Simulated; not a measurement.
in.yaml

```yaml
crystal:
  periodic: [false, false, false]
  atoms:
    - {symbol: Si, position_ang: [0.000000, 0.000000, 0.000000]}
    - {symbol: Cl, position_ang: [0.000000, 0.000000, 4.593000]}
basis:
  gaussian: {orbitals: aug-cc-pVDZ}
magnetization: {spin_polarized: false, initial_magnetization: 1}
hamiltonian: {xc: hf}
output: {orbitals: {seedname: orbitals}}
```

```sh
$ dft run in.yaml --threads 1 --pin off --events-out ev --progress --plain --max-ram 2393MiB
```

Output:

```
546 factors; integrals over basis functions are off by at most 2.7e-4 eV
mean field evaluation 1: about -20358.7085 eV, gradient 2.0e1 eV
mean field evaluation 2: about -20358.7085 eV, gradient 2.0e1 eV
mean field evaluation 4: about -20360.8669 eV, gradient 4.2e0 eV
mean field evaluation 8: about -20361.0822 eV, gradient 6.9e-1 eV
mean field evaluation 16: about -20361.0979 eV, gradient 6.7e-6 eV
mean field evaluation 32: about -20361.0860 eV, gradient 1.2e-5 eV
mean field evaluation 64: about -20361.1371 eV, gradient 1.1e-2 eV
mean field evaluation 96: about -20360.9621 eV, gradient 5.3e0 eV
mean field evaluation 128: about -20360.9713 eV, gradient 1.8e0 eV
mean field evaluation 160: about -20361.1328 eV, gradient 3.3e-1 eV
mean field evaluation 192: about -20361.1356 eV, gradient 1.3e-1 eV
mean field evaluation 224: about -20361.1075 eV, gradient 6.8e-2 eV
mean field evaluation 256: about -20344.4540 eV, gradient 1.4e1 eV
mean field -20361.18426562 eV, -748.2597204552 hartree, gradient 2.4e-6 eV, S^2 0.750000; 12 other end points of the search recorded, 0 dependent functions left out
reference -20361.18426562 eV, -748.2597204552 hartree; 16, 15 occupied and 38, 39 virtual orbitals, 546 factors
Total energy: -20361.18426562 eV, -748.2597204552 hartree
```

Ran on 1 thread of AMD EPYC 9R45, shared host: 1.8 s wall, 0.21 GiB peak host memory.
